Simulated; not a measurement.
`C/C=C/C(F)F` → `F[C]F` + propene  (formal loss of a carbene)

Isolated molecules relaxed with PBE0-D4/def2-TZVP; ΔE leaves out vibrations. CCSD(T)/CBS is the MP2 limit (def2-TZVPP, def2-QZVPP) plus CCSD(T) − MP2 in def2-TZVPP, frozen cores. This one scheme is used for every species. DFT in def2-TZVPP. HSE06 is defined as in plane-wave codes. One conformer a species, not always the lowest.

Q: Is it downhill or uphill in electronic energy at CCSD(T)/CBS, and by how much? (An estimate is asked.)

A: the program gave: Uphill: ΔE = +256.8 kJ/mol.

Q: What do these levels give: PBE-D4, r2SCAN-D4, B97M-V, CAM-B3LYP-D4, PBE, r2SCANh, HSE06, BHLYP, CAM-B3LYP, RPA@PBE/def2-TZVPP, HF/def2-SVP, SCS-MP2/def2-TZVPP? (Estimate.)

A: the program gave: PBE-D4 262.8, r2SCAN-D4 269.6, B97M-V 254.0, CAM-B3LYP-D4 263.8, PBE 256.4, r2SCANh 271.3, HSE06 270.7, BHLYP 259.1, CAM-B3LYP 258.3, RPA@PBE/def2-TZVPP 233.1, HF/def2-SVP 247.8, SCS-MP2/def2-TZVPP 259.7 kJ/mol.

Largest T1 diagnostic among the species: 0.017.

In def2-TZVPP, CCSD(T) changes the Hartree–Fock value by +25.3 kJ/mol (the triples alone add −0.5 kJ/mol) and MP2 changes it by +45.9 kJ/mol. Leaving LDA and LC-ωPBE aside and taking each functional with its dispersion term where it has one, the values, not all of them listed here, spread over 39.5 kJ/mol, from BLYP-D4 to PBE-QIDH. LDA lies +56.0 kJ/mol from PBE without D4. The D4 term adds +9.9 kJ/mol with B3LYP and +5.5 kJ/mol with PBE0; it sums over pairs of atoms, weighted by their polarisabilities, and B3LYP, whose exchange is more repulsive, gets the larger term.

B3LYP here is the variant with VWN-RPA as its local correlation; programs differ in this.

Wall-clock times of runs on species here (3 to 12 atoms): BLYP-D4/def2-TZVPP single point (3 runs), 0.61 to 2.2 s each; CAM-B3LYP-D4/def2-TZVPP single point (3 runs), 0.71 to 3.5 s each; CCSD(T)/def2-TZVPP single point (3 runs), 2.6 s to 5.3 min each; PBE0-D4/def2-TZVP vibrational analysis (3 runs), 4.8 s to 2.9 min each. They ran on 2 to 4 threads of AMD EPYC 7R13 or Arm Neoverse V1 (where recorded). Some hosts were shared with other jobs. The program was a development build.
